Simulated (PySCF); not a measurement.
# CH3···C3H3: magnetic exchange

Aim: compute the magnetic exchange of CH3···C3H3.

Computed with PySCF 2.14.0 and routines of our own; the level stands in each step. Atoms count from 0.

## 1. The starting structure

10 atoms, charge 0, high-spin multiplicity 3; geometry from: GFN2-xTB fragments, placed rigidly.

The system (radical pair): CH3···C3H3. The radical centres are 3.95 Å apart, face to face; the spin sites are atoms 0, 1, 2, 3 (1 unpaired) and atoms 4, 5, 6, 7, 8, 9 (1 unpaired).

## 2. Magnetic exchange: CASSCF and SC-NEVPT2/def2-SVP (2,2)

The job: settings as JSON, then the geometry in Å.

```
{"job": {"kind": "cas", "basis": "def2-SVP", "active": "magnetic", "zfs": true}, "charge": 0, "high_spin_multiplicity": 3, "spin_sites": [[[0, 1, 2, 3], 1], [[4, 5, 6, 7, 8, 9], 1]]}
C      0.265500     0.455800    -2.577900
H      0.917500    -0.389300    -2.578200
H      0.671500     1.443000    -2.578200
H     -0.792500     0.313900    -2.578200
C      0.265500     0.455800     1.374100
C      0.194500    -0.979300     1.668200
C     -0.947500    -0.313800     1.668600
H      0.718300     1.232900     1.968900
H      0.707900    -1.898600     1.816300
H     -2.000600    -0.320200     1.816200
```

Level: CASSCF and SC-NEVPT2/def2-SVP spin states, gas phase.

The run is started by

```sh
$ OMP_NUM_THREADS=1 python exch_run.py task.json out
```

The driver reads the jobs from task.json and runs them one after another.

What it wrote:

```text
start orbitals: natural orbitals of the high-spin HF determinant (converged)
active space: 2 electrons in 2 orbitals, 14 closed; orbitals optimised for multiplicities 3 1
macro   0  E = -154.6335514134  dE =  0.000e+00  |g| = 1.972e-02
macro   1  E = -154.6336625159  dE = -1.111e-04  |g| = 7.768e-03
macro   2  E = -154.6336796457  dE = -1.713e-05  |g| = 2.136e-03
macro   3  E = -154.6336808568  dE = -1.211e-06  |g| = 1.045e-03
macro   4  E = -154.6336810622  dE = -2.054e-07  |g| = 2.931e-04
macro   5  E = -154.6336810835  dE = -2.130e-08  |g| = 1.285e-04
CASSCF converged, mean energy = -154.6336810835
2S+1 = 3  root 0  E(CAS) = -154.63319739  E(NEVPT2) = -155.13736091  occupations 1.000 1.000
2S+1 = 1  root 0  E(CAS) = -154.63416478  E(NEVPT2) = -155.13847858  occupations 1.127 0.873
2S+1 = 1  root 1  E(CAS) = -154.27923309  E(NEVPT2) = -154.98620268  occupations 1.999 0.001
2S+1 = 1  root 2  E(CAS) = -154.22313445  E(NEVPT2) = -154.89521956  occupations 1.999 0.001
D(spin-spin) = -0.0638 cm-1, E/D = 0.006
D(spin-orbit) = 0.0000 cm-1, D(total) = -0.0638 cm-1, E/D = 0.006
```

Run time: 1.7 s. Hardware: 1 thread of Arm Neoverse V1, shared host.

Key values:

```tsv
quantity	value
J (CASSCF)	-106 cm⁻¹
J (NEVPT2)	-123 cm⁻¹
low less high spin (NEVPT2)	-0.7 kcal/mol
diradical index y0	0.87
zero-field D	-0.064 cm⁻¹
```

Mulliken spin populations of the high-spin state:

```tsv
atom	value (e)
C0	0.98
H1	0.01
H2	0.01
H3	0.01
C4	0.84
C5	0.07
C6	0.07
H7	0.03
H8	0.00
H9	0.00
```

## 3. Magnetic exchange: HF/def2-SVP

The job, as its differences from that of step 2:

```diff
@@ -1,2 +1,2 @@
-{"job": {"kind": "cas", "basis": "def2-SVP", "active": "magnetic", "zfs": true}, "charge": 0, "high_spin_multiplicity": 3, "spin_sites": [[[0, 1, 2, 3], 1], [[4, 5, 6, 7, 8, 9], 1]]}
+{"job": {"kind": "bs", "xc": "HF", "basis": "def2-SVP", "rks": true}, "charge": 0, "high_spin_multiplicity": 3, "spin_sites": [[[0, 1, 2, 3], 1], [[4, 5, 6, 7, 8, 9], 1]]}
 C      0.265500     0.455800    -2.577900
```

Level: HF/def2-SVP high-spin, broken-symmetry and restricted single points, gas phase.

What it wrote:

```text
high-spin state, multiplicity 3
final grid: 77064 points
cycle   1  E = -154.5699559132  dE =  5.158e-01  |g| = 2.757e-01  |ddm| = 2.195e+00
cycle   2  E = -154.6293848792  dE = -5.943e-02  |g| = 1.048e-01  |ddm| = 4.147e-01
cycle   3  E = -154.6373771523  dE = -7.992e-03  |g| = 4.180e-02  |ddm| = 1.572e-01
cycle   4  E = -154.6396249476  dE = -2.248e-03  |g| = 1.750e-02  |ddm| = 7.331e-02
cycle   5  E = -154.6402634271  dE = -6.385e-04  |g| = 8.705e-03  |ddm| = 4.478e-02
cycle   6  E = -154.6404583318  dE = -1.949e-04  |g| = 3.478e-03  |ddm| = 2.797e-02
cycle   7  E = -154.6404860282  dE = -2.770e-05  |g| = 1.447e-03  |ddm| = 1.177e-02
cycle   8  E = -154.6404904952  dE = -4.467e-06  |g| = 6.299e-04  |ddm| = 4.586e-03
cycle   9  E = -154.6404914593  dE = -9.642e-07  |g| = 2.464e-04  |ddm| = 2.418e-03
cycle  10  E = -154.6404916117  dE = -1.524e-07  |g| = 7.941e-05  |ddm| = 1.190e-03
cycle  11  E = -154.6404916256  dE = -1.387e-08  |g| = 2.479e-05  |ddm| = 4.327e-04
cycle  12  E = -154.6404916267  dE = -1.151e-09  |g| = 1.340e-05  |ddm| = 7.802e-05
converged SCF energy = -154.6404916267

broken-symmetry state, M_S = 0, start: spins of the second site flipped
final grid: 77064 points
cycle   1  E = -154.6394917289  dE = -6.608e-03  |g| = 3.037e-02  |ddm| = 1.186e-01
cycle   2  E = -154.6404131522  dE = -9.214e-04  |g| = 1.496e-02  |ddm| = 4.654e-02
cycle   3  E = -154.6407806310  dE = -3.675e-04  |g| = 6.464e-03  |ddm| = 3.728e-02
cycle   4  E = -154.6408749675  dE = -9.434e-05  |g| = 2.096e-03  |ddm| = 2.220e-02
cycle   5  E = -154.6408829263  dE = -7.959e-06  |g| = 8.153e-04  |ddm| = 5.877e-03
cycle   6  E = -154.6408844188  dE = -1.493e-06  |g| = 3.428e-04  |ddm| = 2.948e-03
cycle   7  E = -154.6408846613  dE = -2.425e-07  |g| = 1.782e-04  |ddm| = 1.033e-03
cycle   8  E = -154.6408847385  dE = -7.719e-08  |g| = 6.192e-05  |ddm| = 6.958e-04
cycle   9  E = -154.6408847477  dE = -9.179e-09  |g| = 1.991e-05  |ddm| = 2.471e-04
converged SCF energy = -154.6408847477

<S^2> high spin = 2.0199, broken symmetry = 1.0161
E(HS) - E(BS) = 86.28 cm-1
J_noodleman = -86.28 cm-1
J_unprojected = -43.14 cm-1
J_yamaguchi = -85.95 cm-1

restricted closed-shell singlet
final grid: 77064 points
cycle   1  E = -153.9405513612  dE =  3.643e-01  |g| = 1.186e+00  |ddm| = 2.195e+00
cycle   2  E = -153.7723403791  dE =  1.682e-01  |g| = 1.470e+00  |ddm| = 2.668e+00
cycle   3  E = -154.4431305947  dE = -6.708e-01  |g| = 3.378e-01  |ddm| = 1.353e+00
cycle   4  E = -154.4904444491  dE = -4.731e-02  |g| = 4.708e-02  |ddm| = 5.411e-01
cycle   5  E = -154.4910699193  dE = -6.255e-04  |g| = 4.450e-02  |ddm| = 1.257e-01
cycle   6  E = -154.4914925542  dE = -4.226e-04  |g| = 2.641e-02  |ddm| = 3.548e-02
cycle   7  E = -154.4917172591  dE = -2.247e-04  |g| = 4.416e-03  |ddm| = 3.066e-02
cycle   8  E = -154.4917228603  dE = -5.601e-06  |g| = 2.206e-03  |ddm| = 6.211e-03
cycle   9  E = -154.4917245928  dE = -1.732e-06  |g| = 3.526e-04  |ddm| = 3.777e-03
cycle  10  E = -154.4917246530  dE = -6.023e-08  |g| = 5.510e-05  |ddm| = 9.265e-04
cycle  11  E = -154.4917246567  dE = -3.649e-09  |g| = 2.819e-05  |ddm| = 1.984e-04
converged SCF energy = -154.4917246567
```

Wall time 1.1 s (1 thread of Arm Neoverse V1, shared host).

Key values:

```tsv
quantity	value
J (Yamaguchi)	-86 cm⁻¹
low less high spin, projected	-0.5 kcal/mol
closed shell less high spin (no spin gap: the broken-symmetry state lies far lower)	93.4 kcal/mol
```

## 4. Magnetic exchange: PBE/def2-SVP

The job, as its differences from that of step 3:

```diff
@@ -1,2 +1,2 @@
-{"job": {"kind": "bs", "xc": "HF", "basis": "def2-SVP", "rks": true}, "charge": 0, "high_spin_multiplicity": 3, "spin_sites": [[[0, 1, 2, 3], 1], [[4, 5, 6, 7, 8, 9], 1]]}
+{"job": {"kind": "bs", "xc": "PBE", "grid": 1, "basis": "def2-SVP", "rks": true}, "charge": 0, "high_spin_multiplicity": 3, "spin_sites": [[[0, 1, 2, 3], 1], [[4, 5, 6, 7, 8, 9], 1]]}
 C      0.265500     0.455800    -2.577900
```

With the program's defaults for keys left out, this is: PBE/def2-SVP high-spin, broken-symmetry and restricted single points, gas phase.

What it wrote:

```text
high-spin state, multiplicity 3
final grid: 35552 points
cycle   1  E = -155.4483374790  dE = -1.823e-02  |g| = 7.236e-02  |ddm| = 5.040e-01
cycle   2  E = -155.4465777832  dE =  1.760e-03  |g| = 9.217e-02  |ddm| = 1.866e-01
cycle   3  E = -155.4514239435  dE = -4.846e-03  |g| = 7.627e-03  |ddm| = 1.074e-01
cycle   4  E = -155.4514444714  dE = -2.053e-05  |g| = 4.641e-03  |ddm| = 1.220e-02
cycle   5  E = -155.4514568844  dE = -1.241e-05  |g| = 9.784e-04  |ddm| = 5.675e-03
cycle   6  E = -155.4514575538  dE = -6.694e-07  |g| = 1.600e-04  |ddm| = 1.726e-03
cycle   7  E = -155.4514575539  dE = -1.432e-10  |g| = 1.755e-04  |ddm| = 3.506e-04
cycle   8  E = -155.4514575671  dE = -1.320e-08  |g| = 8.769e-05  |ddm| = 2.714e-04
cycle   9  E = -155.4514575714  dE = -4.255e-09  |g| = 1.350e-05  |ddm| = 1.119e-04
converged SCF energy = -155.4514575714

broken-symmetry state, M_S = 0, start: spins of the second site flipped
final grid: 35552 points
cycle   1  E = -155.4529613100  dE = -3.876e-03  |g| = 1.379e-02  |ddm| = 2.327e-01
cycle   2  E = -155.4527299386  dE =  2.314e-04  |g| = 2.650e-02  |ddm| = 7.497e-02
cycle   3  E = -155.4531769639  dE = -4.470e-04  |g| = 3.183e-03  |ddm| = 3.279e-02
cycle   4  E = -155.4531826919  dE = -5.728e-06  |g| = 2.563e-03  |ddm| = 8.286e-03
cycle   5  E = -155.4531863353  dE = -3.643e-06  |g| = 7.338e-04  |ddm| = 3.143e-03
cycle   6  E = -155.4531867771  dE = -4.418e-07  |g| = 2.007e-04  |ddm| = 1.526e-03
cycle   7  E = -155.4531867915  dE = -1.445e-08  |g| = 1.578e-04  |ddm| = 4.077e-04
cycle   8  E = -155.4531868046  dE = -1.304e-08  |g| = 4.411e-05  |ddm| = 2.235e-04
cycle   9  E = -155.4531868056  dE = -1.078e-09  |g| = 9.968e-06  |ddm| = 6.330e-05
converged SCF energy = -155.4531868056

<S^2> high spin = 2.0054, broken symmetry = 0.9566
E(HS) - E(BS) = 379.52 cm-1
J_noodleman = -379.52 cm-1
J_unprojected = -189.76 cm-1
J_yamaguchi = -361.84 cm-1

restricted closed-shell singlet
final grid: 35552 points
cycle   1  E = -145.4895584016  dE =  9.661e+00  |g| = 2.930e+00  |ddm| = 8.389e+00
cycle   2  E = -78.1066776616  dE =  6.738e+01  |g| = 7.951e+00  |ddm| = 2.099e+01
cycle   3  E = -85.9294139000  dE = -7.823e+00  |g| = 6.812e+00  |ddm| = 1.008e+01
cycle   4  E = -113.4659186567  dE = -2.754e+01  |g| = 6.213e+00  |ddm| = 7.130e+00
cycle   5  E = -136.5250448442  dE = -2.306e+01  |g| = 4.889e+00  |ddm| = 1.009e+01
cycle   6  E = -138.2330881126  dE = -1.708e+00  |g| = 4.478e+00  |ddm| = 3.394e+00
cycle   7  E = -154.2359999910  dE = -1.600e+01  |g| = 1.816e+00  |ddm| = 1.447e+01
cycle   8  E = -155.1223783750  dE = -8.864e-01  |g| = 6.167e-01  |ddm| = 1.445e+00
cycle   9  E = -155.0276719631  dE =  9.471e-02  |g| = 6.897e-01  |ddm| = 2.301e+00
cycle  10  E = -155.1486617715  dE = -1.210e-01  |g| = 6.775e-01  |ddm| = 2.085e+00
cycle  11  E = -155.0854707589  dE =  6.319e-02  |g| = 6.447e-01  |ddm| = 2.054e+00
cycle  12  E = -155.3603625328  dE = -2.749e-01  |g| = 3.700e-01  |ddm| = 8.487e-01
cycle  13  E = -155.0287528754  dE =  3.316e-01  |g| = 7.071e-01  |ddm| = 9.847e-01
cycle  14  E = -154.9995286876  dE =  2.922e-02  |g| = 7.234e-01  |ddm| = 1.502e-01
cycle  15  E = -155.0152237866  dE = -1.570e-02  |g| = 7.118e-01  |ddm| = 1.940e-01
cycle  16  E = -155.0420523019  dE = -2.683e-02  |g| = 6.854e-01  |ddm| = 1.794e-01
cycle  17  E = -155.0449962374  dE = -2.944e-03  |g| = 6.840e-01  |ddm| = 1.690e-02
cycle  18  E = -155.0622580349  dE = -1.726e-02  |g| = 6.727e-01  |ddm| = 7.251e-02
cycle  19  E = -155.0717866628  dE = -9.529e-03  |g| = 6.463e-01  |ddm| = 9.044e-02
cycle  20  E = -155.1585932407  dE = -8.681e-02  |g| = 6.081e-01  |ddm| = 2.838e-01
cycle  21  E = -154.9530381766  dE =  2.056e-01  |g| = 9.717e-01  |ddm| = 2.150e+00
cycle  22  E = -155.1789419287  dE = -2.259e-01  |g| = 5.560e-01  |ddm| = 5.524e-01
cycle  23  E = -154.9725459637  dE =  2.064e-01  |g| = 7.632e-01  |ddm| = 2.158e+00
cycle  24  E = -154.9653115573  dE =  7.234e-03  |g| = 7.745e-01  |ddm| = 4.157e-02
cycle  25  E = -154.9201193168  dE =  4.519e-02  |g| = 8.492e-01  |ddm| = 1.628e-01
cycle  26  E = -154.9358819178  dE = -1.576e-02  |g| = 8.218e-01  |ddm| = 8.862e-02
cycle  27  E = -154.9433207197  dE = -7.439e-03  |g| = 8.077e-01  |ddm| = 7.221e-02
cycle  28  E = -154.9692303532  dE = -2.591e-02  |g| = 7.674e-01  |ddm| = 9.935e-02
cycle  29  E = -155.1875688490  dE = -2.183e-01  |g| = 5.786e-01  |ddm| = 6.783e-01
cycle  30  E = -155.3768820852  dE = -1.893e-01  |g| = 3.145e-01  |ddm| = 1.441e+00
cycle  31  E = -155.2160693649  dE =  1.608e-01  |g| = 5.382e-01  |ddm| = 6.393e-01
cycle  32  E = -155.1665401338  dE =  4.953e-02  |g| = 5.940e-01  |ddm| = 1.972e-01
cycle  33  E = -155.1720115317  dE = -5.471e-03  |g| = 5.814e-01  |ddm| = 3.470e-02
cycle  34  E = -155.1864356542  dE = -1.442e-02  |g| = 5.720e-01  |ddm| = 1.164e-01
cycle  35  E = -155.1923022639  dE = -5.867e-03  |g| = 5.603e-01  |ddm| = 8.403e-02
SCF not converged, last energy = -155.1923022639
restart with level shift 0.3
final grid: 35552 points
cycle   1  E = -154.5333119918  dE =  6.171e-01  |g| = 1.472e+00  |ddm| = 2.224e+00
cycle   2  E = -153.8083781204  dE =  7.249e-01  |g| = 2.160e+00  |ddm| = 3.025e+00
cycle   3  E = -154.8309370362  dE = -1.023e+00  |g| = 1.126e+00  |ddm| = 1.134e+00
cycle   4  E = -155.1741887705  dE = -3.433e-01  |g| = 5.837e-01  |ddm| = 7.037e-01
cycle   5  E = -155.3964668290  dE = -2.223e-01  |g| = 1.775e-01  |ddm| = 8.399e-01
cycle   6  E = -155.4226685805  dE = -2.620e-02  |g| = 1.314e-01  |ddm| = 3.949e-01
cycle   7  E = -155.4102446051  dE =  1.242e-02  |g| = 2.356e-01  |ddm| = 2.324e-01
cycle   8  E = -155.3727759440  dE =  3.747e-02  |g| = 3.800e-01  |ddm| = 2.195e-01
cycle   9  E = -155.3298375371  dE =  4.294e-02  |g| = 4.777e-01  |ddm| = 1.750e-01
cycle  10  E = -155.2955521321  dE =  3.429e-02  |g| = 5.290e-01  |ddm| = 1.268e-01
...
cycle  60  E = -155.4280240071  dE = -9.928e-06  |g| = 1.405e-02  |ddm| = 1.021e-03
cycle  61  E = -155.4280327571  dE = -8.750e-06  |g| = 1.336e-02  |ddm| = 9.432e-04
cycle  62  E = -155.4280406558  dE = -7.899e-06  |g| = 1.271e-02  |ddm| = 8.945e-04
cycle  63  E = -155.4280476708  dE = -7.015e-06  |g| = 1.209e-02  |ddm| = 8.346e-04
cycle  64  E = -155.4280540212  dE = -6.350e-06  |g| = 1.152e-02  |ddm| = 7.970e-04
cycle  65  E = -155.4280598014  dE = -5.780e-06  |g| = 1.096e-02  |ddm| = 7.568e-04
cycle  66  E = -155.4280649873  dE = -5.186e-06  |g| = 1.043e-02  |ddm| = 7.142e-04
cycle  67  E = -155.4280696911  dE = -4.704e-06  |g| = 9.935e-03  |ddm| = 6.803e-04
cycle  68  E = -155.4280741816  dE = -4.490e-06  |g| = 9.434e-03  |ddm| = 6.836e-04
cycle  69  E = -155.4280782340  dE = -4.052e-06  |g| = 8.956e-03  |ddm| = 6.472e-04
cycle  70  E = -155.4280819007  dE = -3.667e-06  |g| = 8.501e-03  |ddm| = 6.171e-04
SCF not converged, last energy = -155.4280819007
```

It took 26 s on 1 thread of Arm Neoverse V1, shared host.

The closed-shell SCF did not converge, so its energy is left aside; the high-spin and broken-symmetry states did.

From this job:

```tsv
quantity	value
J (Yamaguchi)	-362 cm⁻¹
low less high spin, projected	-2.1 kcal/mol
```

(Continued in part 2 of 2.)
